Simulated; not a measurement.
Input file:

```yaml
crystal:
  periodic: [false, false, false]
  atoms:
    - {symbol: Ge, position_ang: [0.000000, -0.003926, 1.131568]}
    - {symbol: As, position_ang: [0.000000, -0.014557, -1.093316]}
    - {symbol: H, position_ang: [0.000000, 1.365001, -0.281876]}
basis:
  gaussian: {orbitals: cc-pVDZ}
correlation: {active_space: {ras: {orbitals: [15, 0, 26], electrons: 50, max_holes: 2, max_particles: 2}, fixed_orbitals: true}}
scf: {lower_state_search: off}
output: {forces: true}
```

```sh
$ dft run in.yaml --threads 1 --pin off --events-out ev --progress --plain --max-ram 2393MiB
```

(1) What does the program do with this input?

Answers

(1) Stopped by an error. The settings were drawn as a stress test.
```
these checks for a lower state are left out or cut short: starts, cluster_reference, orbital_swaps, neighbouring_geometries, increment
702 factors; integrals over basis functions are off by at most 1.2e-3 eV
mean field evaluation 1: about -117282.0699 eV, gradient 1.1e1 eV
mean field evaluation 2: about -117282.0731 eV, gradient 1.1e1 eV
mean field evaluation 4: about -117282.7471 eV, gradient 1.4e0 eV
mean field evaluation 8: about -117282.7639 eV, gradient 1.2e-2 eV
mean field -117282.76394441 eV, -4310.0620778446 hartree, gradient 1.1e-6 eV, S^2 0.000000; 0 other end points of the search recorded, 0 dependent functions left out
reference -117282.76394441 eV, -4310.0620778446 hartree; 33, 33 occupied and 26, 26 virtual orbitals, 702 factors
Error: 1 states are sought, and the space of determinants holds 0 states of this symmetry and spin
```

Run time: the calculation behind this (3 atoms in its input) lasted 0.87 s of wall time on one thread of Intel Xeon 6975P-C. The host was shared, and the program was a development build.
